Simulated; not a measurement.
Atom: indium atom, In (charge 0, doublet).

Total electronic energies in hartree. Correlated levels leave the core frozen unless marked. UHF or UKS for open shells. Spin-orbit coupling is left out. Frozen are the shells of the preceding noble gas and the d and f shells that filled before the atom's block. Past Kr the def2 sets carry scalar-relativistic core potentials. STO-3G rows are all-electron and non-relativistic. CBS(X,Y): correlation extrapolated as X^-3; Hartree-Fock from the larger set. The bracket is a focal-point correction in the basis named.

```csv
level,program,energy (Eh)
HF/def2-SVP,unnamed code,-189.20634
RI-HF/def2-QZVPP,unnamed code,-189.21065
revPBE/def2-TZVPD,unnamed code,-190.17072
r2SCAN/def2-TZVPD,unnamed code,-190.18157
B97M-V/def2-TZVPD,unnamed code,-190.11114
PBE0/def2-SVP,unnamed code,-190.10951
HSE06/def2-TZVPD,unnamed code,-190.11292
PBE-QIDH/def2-TZVPD,unnamed code,(withheld)
MP2/STO-3G,unnamed code,-5682.79163
SCS-MP2/def2-TZVPPD,unnamed code,-189.24412
CCSD(T)/def2-TZVPP,unnamed code,-189.25218
CCSD(T)/def2-TZVPPD,unnamed code,-189.25228
"RI-MP2/CBS(def2-TZVPP,def2-QZVPP)+[CCSD(T)-MP2]/def2-SVP",unnamed code,-189.2569
"RI-MP2/CBS(def2-TZVPP,def2-QZVPP)+[CCSD(T)-MP2]/def2-TZVPP",unnamed code,-189.2563
"CCSD(T)/CBS(def2-TZVPPD,def2-QZVPPD)",unnamed code,-189.2549
```

Task: Complete the blanks.

Result: 
- PBE-QIDH/def2-TZVPD, energy (Eh): -189.82268

The program is a code for electronic structure.
